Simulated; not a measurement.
Input file:

```yaml
crystal:
  periodic: [false, false, false]
  atoms:
    - {symbol: C, position_ang: [-0.022789, -0.802370, 0.810852]}
    - {symbol: N, position_ang: [-0.023622, 0.375608, 1.133561]}
    - {symbol: Si, position_ang: [0.024342, 0.124250, -0.983783]}
    - {symbol: H, position_ang: [-0.078435, 0.879408, 1.997827]}
basis:
  gaussian: {orbitals: cc-pVDZ, fitting: {mean_field: def2-universal-jkfit}}
magnetization: {spin_polarized: true, initial_magnetization: 2}
hamiltonian: {xc: hf, pseudopotentials: {relativity: none}}
accuracy: high
output: {forces: true, orbitals: {seedname: orbitals}}
```

```sh
$ dft run in.yaml --threads 1 --pin off --events-out ev --progress --plain --max-ram 2393MiB
```

The program prints:

```
298 factors; integrals over basis functions are off by at most 1.9e-1 eV
mean field evaluation 1: about -10383.8014 eV, gradient 1.8e1 eV
mean field evaluation 2: about -10385.4729 eV, gradient 1.2e1 eV
mean field evaluation 4: about -10386.5393 eV, gradient 1.8e0 eV
mean field evaluation 8: about -10386.6437 eV, gradient 1.5e-2 eV
mean field evaluation 16: about -10386.4646 eV, gradient 1.1e0 eV
mean field evaluation 32: about -10386.6092 eV, gradient 6.1e-1 eV
mean field evaluation 64: about -10380.6527 eV, gradient 6.5e0 eV
mean field -10386.64368556 eV, -381.7021151244 hartree, gradient 2.3e-8 eV, S^2 2.073392; 2 other end points of the search recorded, 0 dependent functions left out
the calculation of the forces begins
reference -10386.64368556 eV, -381.7021151244 hartree; 15, 13 occupied and 36, 38 virtual orbitals, 298 factors
Total energy: -10386.64368556 eV, -381.7021151244 hartree
Atom 0 at    -0.022789    -0.802370     0.810852 Å, force    -0.007827    -0.881775     0.234964 eV/Å
Atom 1 at    -0.023622     0.375608     1.133561 Å, force    -0.016335     0.789834    -0.464717 eV/Å
Atom 2 at     0.024342     0.124250    -0.983783 Å, force     0.013561     0.164691    -0.045033 eV/Å
Atom 3 at    -0.078435     0.879408     1.997827 Å, force     0.010601    -0.072750     0.274785 eV/Å
Dipole moment:    -0.020891     0.236340     0.365187 e Å
```

Forces (eV/Å):
```
C   -0.008 -0.882  0.235
N   -0.016  0.790 -0.465
Si   0.014  0.165 -0.045
H    0.011 -0.073  0.275
```

Ran on 1 thread of Intel Xeon, shared host: 4.1 s wall, 0.08 GiB peak host memory.
